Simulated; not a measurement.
PbS (rock salt, Fm-3m), PBE in a plane-wave PAW code, all energies at zero smearing, with the estimated change up to a 700 eV cutoff added, with one set of potentials and settings (totals compare only within such a set). Cell of 2 atoms (1 Pb, 1 S): -12809.573 eV.

| element | reference phase | E (eV/atom) |
|---|---|---|
| Pb | Fm-3m, 1 atoms in the cell | -11906.4191 |
| S | Fddd, 32 atoms in the cell | -902.0599 |

Formation energy per atom, worked out: (-12809.573 − 1×(-11906.4191) − 1×(-902.0599))/2 = -0.547 eV/atom (-53 kJ per mol of atoms), at 0 K, without zero-point energy or fitted corrections.

Measured, for comparison: ΔH_f (eV/atom) -0.51 [room temperature; 298 K; as given in McBride, Gordon, Reno, NASA TM-4513 (1993)] against -0.55. The calculation is for a static lattice.

Symmetry was held in the PBE relaxation. The references are the lowest solids computed at this level, not always the standard phases. Scalar-relativistic: spin–orbit coupling is off unless named, which matters more the heavier the elements.

Potentials: the later of the program's two PAW sets.
